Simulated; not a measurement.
Input for the program: R-B97M-V/def2-TZVPPD on C2H2 (SMILES C#C). Files ending in .json are basis or fitting sets from the Basis Set Exchange.

Input:
```yaml
crystal:
  periodic: [false, false, false]
  atoms:
    - {symbol: C, position_ang: [0.53634921, 0.04168888, -0.21938464]}
    - {symbol: C, position_ang: [0.05303610, 0.00578378, 0.87660521]}
    - {symbol: H, position_ang: [0.96403451, 0.07326800, -1.19150030]}
    - {symbol: H, position_ang: [-0.37419022, -0.02476966, 1.85746947]}
basis:
  gaussian:
    orbitals: def2-TZVPPD.json
hamiltonian:
  xc: {name: B97M-V}
scf: {lower_state_search: off}
```

The head of its log:

```
WARN dft: RAYON_NUM_THREADS=1 ignored (pool sized by the plan → 1); use --threads N
Functional definition: B97M-V
these checks for a lower state are left out or cut short: stability, starts, cluster_reference, orbital_swaps, neighbouring_geometries, increment
integrals: 0.02 GiB planned
466 factors; their error is unknown
mean field: 0.26 GiB planned
mean field evaluation 1: about -2100.3158 eV, gradient 4.4e1 eV
mean field evaluation 2: about -2098.0458 eV, gradient 5.1e1 eV
```

Q: Predict the final total energy.

A: -77.3596 hartree.
